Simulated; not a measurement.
A nudged elastic band was laid between two geometries of C₃H₅NS (10 atoms, charge 0, multiplicity 1).

Level of theory: UKS PBE0/def2-SVP.

| Item | Value |
| --- | --- |
| movable images | 5 |
| climbing image | yes |
| spring | 5.0 eV/Å² |
| optimiser | quadratic models (default) |
| start path | through a guess of the saddle point |
| force threshold | 0.05 eV/Å |
| iteration limit | 60 |
| end points | relaxed |

Image 0:

```xyz
10
Properties=species:S:1:pos:R:3
N -1.522 0.066 -0.322
C -0.204 -0.146 0.024
C 0.463 -1.143 0.642
S 2.112 -0.488 0.409
C 0.954 0.722 -0.374
H -2.185 -0.544 0.144
H -1.821 1.035 -0.281
H 0.171 -2.079 1.117
H 1.004 1.715 0.102
H 1.113 0.810 -1.459
```

Image 6:

```xyz
10
Properties=species:S:1:pos:R:3
N -1.673 0.234 0.230
C -0.333 0.057 0.095
C 0.452 -1.058 0.401
S 1.914 -0.119 0.145
C 0.621 1.034 -0.347
H -2.254 -0.589 0.310
H -2.084 1.003 -0.281
H 0.338 -2.137 0.463
H 0.696 2.049 0.058
H 2.407 -0.524 -1.072
```

**Question.** Which bonds break or form, and what moves?

**Answer.** Bonds broken: C5–H10. Bonds formed: S4–H10.

**Question.** Give the energies along the band, and the barrier.

**Answer.** The run converged. The highest image is number 4 of 0 to 6, 2.79 eV above the first end and 0.35 eV above the last; the last end lies 2.44 eV above the first. The profile has 2 maxima (images 1, 4) with wells between them (image 2): this band takes more than one step, which may be the mechanism or a detour left from its start path. Neighbouring images differ by up to 1.9 eV, so the band resolves the path poorly. A vibrational analysis at the climbing image gives one clearly imaginary mode, 961i cm⁻¹: a first-order saddle point. The orbitals stay closed-shell, which can raise the energy where a bond breaks towards radicals; this wasn't checked here.

```csv
image,path coordinate (Å),energy (eV),C5–H10 (Å),S4–H10 (Å)
0,0.00,0.00,1.10,2.48
1,0.70,0.09,1.10,2.53
2,1.41,0.07,1.10,2.40
3,2.11,0.92,1.15,1.97
4,2.81,2.79,1.77,1.45
5,3.30,2.56,2.22,1.37
6,3.78,2.44,2.48,1.37
```

**Question.** What is the geometry of the highest image?

**Answer.** 
```xyz
10
Properties=species:S:1:pos:R:3
N -1.650 0.180 0.199
C -0.286 0.032 0.179
C 0.496 -1.060 0.591
S 2.005 -0.294 0.225
C 0.690 0.943 -0.274
H -2.191 -0.667 0.072
H -2.010 0.961 -0.333
H 0.322 -2.135 0.634
H 0.850 2.008 -0.101
H 1.857 -0.020 -1.190
```

Run time: 6.1 min on 2 threads of Intel(R) Xeon(R) 6975P-C (Granite Rapids), on a shared host, peak memory 0.32 GiB.
